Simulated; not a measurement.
# C2O2: the cost of one run

Computed with an electronic-structure code (the levels named in each step, unless a step's input says otherwise).

**1. The structure to begin with**

Bond lengths: C1–O2 1.128 Å, C3–O4 1.127 Å.

Structure file:

```xyz
4

C    -0.1305   -0.5911    1.2508
O     0.5513   -1.4815    1.1285
C    -0.5264    1.5773   -1.5200
O    -0.0582    0.7411   -0.9265
```

**2. A rough first relaxation, PBE-D4/def2-SVP**

This run stands in another session on the same molecule. It ended at:

```xyz
4

C    -0.1442   -0.7760    1.5526
O     0.5946   -1.5763    1.2109
C    -0.5695    1.7398   -1.6660
O    -0.0447    0.8583   -1.1645
```

**3. Relaxation, PBE0-D4/def2-TZVPP**

This run stands in another session on the same molecule. It ended at:

```xyz
4

C    -0.1424   -0.8169    1.5696
O     0.6023   -1.6219    1.3263
C    -0.6098    1.8021   -1.6058
O    -0.0140    0.8825   -1.3572
```

**4. Frequencies, PBE0-D4/def2-TZVPP**

The input, input.yaml:

```yaml
crystal:
  periodic: [false, false, false]
  atoms:
    - { symbol: C, position_ang: [-0.14237902, -0.81692249, 1.56961698] }
    - { symbol: O, position_ang: [0.60234086, -1.62186936, 1.32625822] }
    - { symbol: C, position_ang: [-0.60976943, 1.80212742, -1.60580714] }
    - { symbol: O, position_ang: [-0.01396241, 0.88254444, -1.35716806] }
basis:
  gaussian: { orbitals: def2-TZVPP }
hamiltonian:
  xc: pbe0
  dispersion: d4
phonons: {}
```

The run is started by

```sh
$ dft run input.yaml --threads 2 --pin off --max-ram 5120MiB --backend cpu --events-out ev --progress --plain --runs-dir out
```

What time and memory should one allow on 2 threads of Intel Xeon Platinum 8488C (Sapphire Rapids), shared host?

About 16 s, with a peak of 0.18 GiB.
